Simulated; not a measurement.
Consider the atomization: `COCOC=O` → 3 C• + 6 H• + 3 O•.

Isolated molecules relaxed with PBE0-D4/def2-TZVP; ΔE leaves out vibrations. CCSD(T)/CBS is the MP2 limit (def2-TZVPP, def2-QZVPP) plus CCSD(T) − MP2 in def2-TZVPP, frozen cores. This one scheme is used for every species, atoms too. DFT in def2-TZVPP. B3LYP here is the variant with VWN-RPA as its local correlation; programs differ in this. No spin–orbit coupling; open shells (•) take unrestricted orbitals. Spin–orbit coupling would lower the free atoms: a little for C, O. One conformer a species, not always the lowest.

Problem. What is ΔE at CCSD(T)/CBS? (Best estimate.)

Solution. Computed: +50.85 eV.

Problem. What do these levels give: PBE0-D4, r2SCAN, B3LYP, HF/def2-SVP, CCSD(T)/def2-TZVPP, CCSD/CBS(def2)? (Estimate.)

Solution. Computed: PBE0-D4 51.08, r2SCAN 51.07, B3LYP 50.52, HF/def2-SVP 35.93, CCSD(T)/def2-TZVPP 49.50, CCSD/CBS(def2) 49.90 eV.

Largest T1 diagnostic among the species: 0.014.

From PBE to PBE0 (25 % exact exchange), in def2-TZVPP and without D4, ΔE moves by −1.55 eV: exact exchange takes away binding that semilocal exchange gives to molecules. Leaving LDA and LC-ωPBE aside and taking each functional with its dispersion term where it has one, the values, not all of them listed here, spread over 4.05 eV, from BHLYP-D4 to PBE-D4. LDA lies +7.44 eV from PBE without D4, its usual overbinding.

For atomizations the MP2-based limit and the directly extrapolated one differ by several kJ/mol either way, and by 10 to 25 for some Ge, Se and Sn compounds, so smaller differences from it don't rank the levels.

Wall-clock times of runs on species here (12 atoms): PBE-D4/def2-TZVPP single point, 2.5 s; PBE0-D4/def2-TZVPP single point, 3.5 s; CCSD(T)/def2-SVP single point, 11 s; MP2/def2-QZVPP single point, 35 s; PBE0-D4/def2-TZVP vibrational analysis, 3.2 min; CCSD(T)/def2-TZVPP single point, 4.1 min. They ran on 4 threads (processor not recorded). The program was a development build.
